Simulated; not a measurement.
Chalcopyrite AgGaSe₂, treated with revPBE (PAW).

Numerical settings: plane-wave cutoff 520 eV, 8×8×8 k mesh, Fermi–Dirac smearing 0.01 eV, no spin polarisation, scalar-relativistic PAW data made under PBE.

Shape and atoms are relaxed at each volume.

Pressure at four volumes; x = ln(V/26.538 Å³). One pressure is withheld.

```tsv
V (Å³/atom)	x	P (GPa)
25.477	-0.0408	?
26.007	-0.0202	0.96
26.538	0.0000	0.01
27.600	0.0392	-1.58
```

**Question.** Pass a parabola P(x) through the three rows shown, estimate the bulk modulus and its pressure derivative near zero pressure, and predict the withheld pressure.

**Answer.** Slopes between the rows: (0.01 − (0.96))/(0.0000 − (-0.0202)) = -47.03 and (-1.58 − (0.01))/(0.0392 − (0.0000)) = -40.56 GPa. Their difference over the span 0.0594 is c = 6.47/0.0594 = 108.9 GPa, so P(x) = 0.96 + (-47.03)(x − (-0.0202)) + 108.9 (x − (-0.0202))(x − (0.0000)). At the middle row B = −dP/dx = −[-47.03 + 108.9 × 0.0202] = 44.8 GPa, and B′ = dB/dP = 2c/B = 4.9. At x = -0.0408 the parabola gives 2.02 GPa; the run gives 2.03 GPa. The Birch–Murnaghan fit to the energies at all volumes has B0 = 44.6 GPa and B′ = 5.0.

Note: the bulk modulus comes from volumes at which shape and atoms were relaxed.

The program is a first-principles code.
